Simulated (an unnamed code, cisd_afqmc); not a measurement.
Species: Al, charge 0, doublet.

Quantity: electron affinity (Al- (triplet) against Al (doublet)), in eV. UHF or UKS for unpaired electrons; spin-orbit terms are left out. Cores are frozen in correlated methods. Rows without X2C or -DK are non-relativistic. The Monte Carlo rows (phaseless AFQMC, CISD trial, step 0.005/hartree) carry one-sigma bars that omit the constraint's bias. Outlying blocks are dropped, and bars are widened where a walk drifts. Over all cases where full CI ran beside it in this data, AFQMC minus full CI had a median of +0.1 mEh and passed +0.4 mEh in a tenth of the cases. CBS(X,Y): correlation extrapolated as X^-3, Hartree-Fock from the larger set. A bracket is a step between two methods taken in the basis named. The functionals are non-relativistic, so their misses hold any scalar relativity. Double hybrids freeze cores in their MP2 part. '+ core + X2C': CCSD(T) terms for core correlation (cc-pwCVTZ, 1s frozen past Ne) and scalar relativity (cc-pVTZ-DK). Full CI freezes restricted core orbitals, also for open shells; the composite that ends in it estimates full CI at the basis-set limit. Where a partner has so few electrons that a lower coupled-cluster level is exact, that level stands in. def2-TZVPD holds few diffuse functions, which lowers the functionals' binding of the extra electron.

Measured: 0.43 eV (pymatgen's periodic table).

```json
[
 {"level": "HF/aug-cc-pV(Q+d)Z", "program": "unnamed code", "electron affinity (eV)": "0.01", "error against that value": "-0.42"},
 {"level": "PBE/def2-TZVPD", "program": "unnamed code", "electron affinity (eV)": "0.19", "error against that value": "-0.24"},
 {"level": "r2SCAN/def2-TZVPD", "program": "unnamed code", "electron affinity (eV)": "0.30", "error against that value": "-0.13"},
 {"level": "B3LYP/def2-TZVPD", "program": "unnamed code", "electron affinity (eV)": "0.06", "error against that value": "-0.37"},
 {"level": "PBE0/def2-TZVPD", "program": "unnamed code", "electron affinity (eV)": "0.21", "error against that value": "-0.22"},
 {"level": "wB97X-V/def2-TZVPD", "program": "unnamed code", "electron affinity (eV)": "0.00", "error against that value": "-0.43"},
 {"level": "B2PLYP/def2-TZVPD", "program": "unnamed code", "electron affinity (eV)": "-0.02", "error against that value": "-0.45"},
 {"level": "CCSD/CBS(aug-cc-pV(T+d)Z,aug-cc-pV(Q+d)Z)", "program": "unnamed code", "electron affinity (eV)": "0.39", "error against that value": "-0.04"},
 {"level": "CCSD(T)/aug-cc-pV(D+d)Z", "program": "unnamed code", "electron affinity (eV)": "0.36", "error against that value": "-0.07"},
 {"level": "CCSD(T)/aug-cc-pV(T+d)Z", "program": "unnamed code", "electron affinity (eV)": "0.42", "error against that value": "-0.01"},
 {"level": "CCSD(T)/CBS(aug-cc-pV(T+d)Z,aug-cc-pV(Q+d)Z)", "program": "unnamed code", "electron affinity (eV)": "0.45", "error against that value": "0.02"},
 {"level": "AFQMC/CISD/aug-cc-pV(Q+d)Z", "program": "cisd_afqmc", "electron affinity (eV)": "0.44 ± 0.01", "error against that value": "0.01"},
 {"level": "CCSD(T)/CBS(aug-cc-pV(T+d)Z,aug-cc-pV(Q+d)Z) + [CCSDT(Q) - CCSD(T)]/aug-cc-pV(Q+d)Z + [CCSDTQ - CCSDT(Q)]/aug-cc-pV(D+d)Z + core + X2C", "program": "unnamed code", "electron affinity (eV)": "0.44", "error against that value": "0.01"},
 {"level": "CCSD(T)/CBS(aug-cc-pV(T+d)Z,aug-cc-pV(Q+d)Z) + [FCI - CCSD(T)]/aug-cc-pV(Q+d)Z + core + X2C", "program": "unnamed code", "electron affinity (eV)": "0.44", "error against that value": "0.01"}
]
```

The unnamed code is a program for electronic structure.
